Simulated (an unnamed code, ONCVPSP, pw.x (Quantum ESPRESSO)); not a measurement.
## What a changed setting does to a pw.x run (fcc Cm)

Potential: optimised norm-conserving Vanderbilt (ONCV), ONCVPSP 4.0.1, PBE; core [Xe] 4f14 5d10, reference 5f7 6s2 6p6 6d1 7s1 7p1; waves: 6s+7s: rc 1.75 bohr, ncon 4, nbas 7, qcut 5.3 1/bohr, 2 projectors; 6p+7p: rc 3.30 bohr, ncon 3, nbas 7, qcut 5.3 1/bohr, 2 projectors; 6d: rc 3.35 bohr, ncon 4, nbas 8, qcut 3.9 1/bohr, 2 projectors, debl 1.5 Ha; 5f: rc 1.50 bohr, ncon 3, nbas 8, qcut 11 1/bohr, 2 projectors, debl 2.3 Ha; local part: polynomial inside 1.30 bohr (lpopt 4, dvloc0 0 Ha); core correction: none.

The reference run (k-mesh 12³, cutoffs 125/500 Ry, Fermi–Dirac 0.01 Ry, mixing_beta 0.4, conv_thr 1e-9, no spin) gives -11.06 GPa at 29.973 Å³/atom, where all-electron LAPW gives -11.93 GPa. This run, with its own iteration cap, changes conv_thr to 0.0001.

```
&control
  calculation='scf', prefix='x', pseudo_dir='./', outdir='./tmp', tstress=.true., disk_io='none'
/
&system
  ibrav=0, nat=1, ntyp=1, ecutwfc=125, ecutrho=500, nbnd=17,
  occupations='smearing', smearing='fd', degauss=0.01
/
&electrons
  conv_thr=0.0001, mixing_beta=0.4, electron_maxstep=60
/
ATOMIC_SPECIES
Cm 1.0 Cm.UPF
CELL_PARAMETERS angstrom
  0.00000000 2.46547199 2.46547199
  2.46547199 0.00000000 2.46547199
  2.46547199 2.46547199 0.00000000
ATOMIC_POSITIONS crystal
Cm 0.0000 0.0000 0.0000
K_POINTS automatic
12 12 12 0 0 0
```

```bash
pw.x < Cm.scf.in > Cm.scf.out
```

How does the run end?

It converges in 8 iterations; the free energy moves by -0.9 meV/atom and the pressure by +1.73 GPa.

```
Message from routine setup:
     using ibrav=0 with symmetry is DISCOURAGED, use correct ibrav instead
     lattice parameter (alat)  =       6.5889  a.u.
     unit-cell volume          =     202.2678 (a.u.)^3
     number of electrons       =        18.00
     number of Kohn-Sham states=           17
     kinetic-energy cutoff     =     125.0000  Ry
     charge density cutoff     =     500.0000  Ry
     scf convergence threshold =      1.0E-04
     Exchange-correlation= PBE
     number of k points=    72  Fermi-Dirac smearing, width (Ry)=  0.0100
     iteration #  1     ecut=   125.00 Ry     beta= 0.40
     total energy              =    -192.75026944 Ry
     estimated scf accuracy    <       0.07242796 Ry
     iteration #  2     ecut=   125.00 Ry     beta= 0.40
     total energy              =    -192.74723383 Ry
     estimated scf accuracy    <       0.37007879 Ry
     iteration #  3     ecut=   125.00 Ry     beta= 0.40
     total energy              =    -192.78280419 Ry
     estimated scf accuracy    <       0.00106905 Ry
     iteration #  4     ecut=   125.00 Ry     beta= 0.40
     total energy              =    -192.78270086 Ry
     estimated scf accuracy    <       0.00132748 Ry
     iteration #  5     ecut=   125.00 Ry     beta= 0.40
     total energy              =    -192.77066708 Ry
     estimated scf accuracy    <       0.00122076 Ry
     iteration #  6     ecut=   125.00 Ry     beta= 0.40
     total energy              =    -192.77953646 Ry
     estimated scf accuracy    <       0.00014201 Ry
     iteration #  7     ecut=   125.00 Ry     beta= 0.40
     total energy              =    -192.77898915 Ry
     estimated scf accuracy    <       0.00017734 Ry
     iteration #  8     ecut=   125.00 Ry     beta= 0.40
     the Fermi energy is    15.4607 ev
!    total energy              =    -192.78021246 Ry
     estimated scf accuracy    <       0.00003768 Ry
     smearing contrib. (-TS)   =      -0.06256394 Ry
     The total energy is F=E-TS. E is the sum of the following terms:
     one-electron contribution =     -56.40111226 Ry
     hartree contribution      =      43.78777024 Ry
     xc contribution           =     -20.68447347 Ry
     ewald contribution        =    -159.41983304 Ry
     convergence has been achieved in   8 iterations
          total   stress  (Ry/bohr**3)                   (kbar)     P=      -93.26
     Message from routine punch:
     Nothing written, as per user request (disk_io='none')
```

The run took about 35 s on one core of a shared host (AMD EPYC 9R45 96-Core Processor, 96 threads, 376 GiB, load 32).

The version of Quantum ESPRESSO was 7.5.
